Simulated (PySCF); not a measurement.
# Deprotonation sites of `BP` (BH4P)

Molecule: `BP` (BH4P). Non-hydrogen atoms are numbered in `[BH2:1][PH2:2]`.

These are calculated values, M06-2X/ma-def2-TZVP in PySCF (grid level 3) at geometries from PBE0-D3(BJ)/ma-def2-SVP. Zero-point and thermal terms (298.15 K, 1 bar) come from unscaled PBE0-D3(BJ)/ma-def2-SVP harmonic frequencies, with soft modes damped to free rotors in the entropy.

| site | product | ΔH(acid) / eV | ΔG(acid) / eV | gas share |
| --- | --- | --- | --- | --- |
| P2 (phosphorus) | `B[PH-]` | 14.77 | 14.46 | > 99.9 % |
| B1 (boron) | `[BH-]P` | 17.32 | 16.99 | < 0.1 % |

ΔH and ΔG refer to AH → A⁻ + H⁺ in the gas phase. Shares are Boltzmann weights among the listed products; an error of 10 kJ/mol changes a ratio about 56-fold. Sites whose products fell apart, merged with another or lost in a GFN2-xTB screen aren't listed.

Among these, P2 (phosphorus) wins by 2.53 eV in gas-phase free energy over B1.

Vertical detachment energies of the anions: `[BH-]P` 1.03 eV.

Run with `OMP_NUM_THREADS=1 python redox_run.py task.json out` on 1 thread of Arm Neoverse V2, a shared host. Structures, frequencies and single points: 64 s of wall time.
